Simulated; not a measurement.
in.yaml

```yaml
crystal:
  periodic: [false, false, false]
  atoms:
    - {symbol: Al, position_ang: [0.000000, -0.128922, 1.297660]}
    - {symbol: Na, position_ang: [0.000000, 0.029135, -1.673872]}
    - {symbol: H, position_ang: [0.000000, 2.786577, 3.441728]}
basis:
  gaussian: {orbitals: cc-pVDZ}
magnetization: {spin_polarized: true, initial_magnetization: 1}
hamiltonian: {xc: {name: wB97M-V}}
output: {forces: true, orbitals: {seedname: orbitals}}
```

```sh
$ dft run in.yaml --threads 1 --pin off --events-out ev --progress --plain --max-ram 2393MiB
```

Log:

```
  # Of w^i u^j: cxij and so on, Table III.
  gx(w, u) = 1 - cx + cx01*u + cx10*w
  gss(w, u) = css00 + css04*u^4 + css10*w + css20*w^2 + css43*w^4*u^3
  gos(w, u) = cos00 + cos10*w + (cos20 + cos21*u)*w^2 + (cos60 + cos61*u)*w^6
      + integral(e_c_pw_mod_opposite_spin*gos(b97_w_opposite, b97_u_opposite)) + vv10(b, c)
392 factors; integrals over basis functions are off by at most 5.2e-4 eV
177 factors; integrals over basis functions are off by at most 5.4e-5 eV
mean field evaluation 1: about -11021.1554 eV, gradient 1.0e1 eV
mean field evaluation 2: about -11017.9136 eV, gradient 1.4e1 eV
mean field evaluation 4: about -11023.5311 eV, gradient 6.8e-1 eV
mean field evaluation 8: about -11023.5686 eV, gradient 6.2e-1 eV
mean field evaluation 16: about -11024.0530 eV, gradient 5.9e-2 eV
mean field evaluation 32: about -11023.9887 eV, gradient 4.8e-1 eV
mean field -11024.05354151 eV, -405.1264952788 hartree, gradient 1.4e-5 eV, S^2 0.862986; 5 other end points of the search recorded, 0 dependent functions left out
the calculation of the forces begins
reference -11024.05358999 eV, -405.1264970601 hartree; 13, 12 occupied and 28, 29 virtual orbitals, 392 factors
Total energy: -11024.05358999 eV, -405.1264970601 hartree
Atom 0 at     0.000000    -0.128922     1.297660 Å, force    -0.000000     0.178056     0.335342 eV/Å
Atom 1 at     0.000000     0.029135    -1.673872 Å, force    -0.000000    -0.000920    -0.217823 eV/Å
Atom 2 at     0.000000     2.786577     3.441728 Å, force    -0.000000    -0.177136    -0.117519 eV/Å
Dipole moment:    -0.000000    -0.130738    -0.739465 e Å
```

Forces (eV/Å):
```
Al   0.000  0.178  0.335
Na   0.000 -0.001 -0.218
H    0.000 -0.177 -0.118
```

Ran on 1 thread of AMD EPYC 7B13, shared host: 13 s wall, 0.26 GiB peak host memory.
